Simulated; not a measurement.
in.yaml

```yaml
crystal:
  periodic: [false, false, false]
  atoms:
    - {symbol: Al, position_ang: [0.084376, 0.005225, 1.582664]}
    - {symbol: N, position_ang: [-0.080498, 0.013599, -0.198342]}
    - {symbol: C, position_ang: [-0.003878, -0.018825, -1.384322]}
basis:
  gaussian: {orbitals: def2-SVP}
magnetization: {spin_polarized: false, initial_magnetization: 2}
hamiltonian: {xc: {name: r2SCAN}}
correlation: {method: bccd, electrons: outside_noble_gas}
scf: {omitted_lower_state_checks: [cluster_reference]}
```

```sh
$ dft run in.yaml --threads 1 --pin off --events-out ev --progress --plain --max-ram 2393MiB
```

The program prints:

```
these checks for a lower state are left out or cut short: cluster_reference
446 factors; integrals over basis functions are off by at most 1.0e-3 eV
mean field evaluation 1: about -9101.8895 eV, gradient 5.5e1 eV
mean field evaluation 2: about -9101.8883 eV, gradient 5.5e1 eV
mean field evaluation 4: about -9111.6188 eV, gradient 2.4e1 eV
mean field evaluation 8: about -9113.6972 eV, gradient 6.3e0 eV
mean field evaluation 16: about -9113.9761 eV, gradient 1.5e0 eV
mean field evaluation 32: about -9113.9962 eV, gradient 2.5e-6 eV
mean field evaluation 64: about -9113.9960 eV, gradient 3.7e-3 eV
mean field evaluation 96: about -9073.5701 eV, gradient 4.2e1 eV
mean field -9113.99618863 eV, -334.9331822436 hartree, gradient 3.0e-9 eV, S^2 2.000000; 5 other end points of the search recorded, 0 dependent functions left out
7 core orbitals not correlated: weight in the atoms' cores, before any rotation towards them, 1.000 or more for the frozen orbitals, at most 0.000 for the correlated occupied ones
reference -9088.29203480 eV, -333.9885720133 hartree; 7, 5 occupied and 32, 34 virtual orbitals, 446 factors
second order -8.29205740 eV of doubles, -0.35273643 eV of singles
cycle   1  -8.10104810 eV  change    5.4e-1 eV  update   1.1e-1
cycle   2  -8.40795747 eV  change   -3.1e-1 eV  update   4.7e-2
cycle   3  -8.49367607 eV  change   -8.6e-2 eV  update   1.5e-2
cycle   4  -8.50867573 eV  change   -1.5e-2 eV  update   6.4e-3
cycle   5  -8.50775539 eV  change    9.2e-4 eV  update   2.8e-3
cycle   6  -8.50735259 eV  change    4.0e-4 eV  update   1.4e-3
cycle   7  -8.50686724 eV  change    4.9e-4 eV  update   8.8e-4
cycle   8  -8.50681781 eV  change    4.9e-5 eV  update   4.0e-4
cycle   9  -8.50687379 eV  change   -5.6e-5 eV  update   1.9e-4
cycle  10  -8.50683338 eV  change    4.0e-5 eV  update   8.5e-5
cycle  11  -8.50685368 eV  change   -2.0e-5 eV  update   3.9e-5
cycle  12  -8.50687691 eV  change   -2.3e-5 eV  update   1.7e-5
cycle  13  -8.50687408 eV  change    2.8e-6 eV  update   7.6e-6
Total energy: -9096.79890888 eV, -334.3011938697 hartree
Checks for a lower state left out: cluster_reference
```

Ran on 1 thread of Arm Neoverse V1, shared host: 30 s wall, 0.15 GiB peak host memory.
